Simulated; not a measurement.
Volume per atom (Å³) in related cells

A. Ga (Cmce)
B. Ge (diamond, Fd-3m)

Plane-wave PAW calculations with the program, its default PAW set. Each column's cells are at rest at that level. No structure search was made; lower ones may exist.

| cell | PBE |
|---|---|
| A | 20.32 |
| B | 23.89 |

With PBE the value of B exceeds that of A by 3.57 Å³.
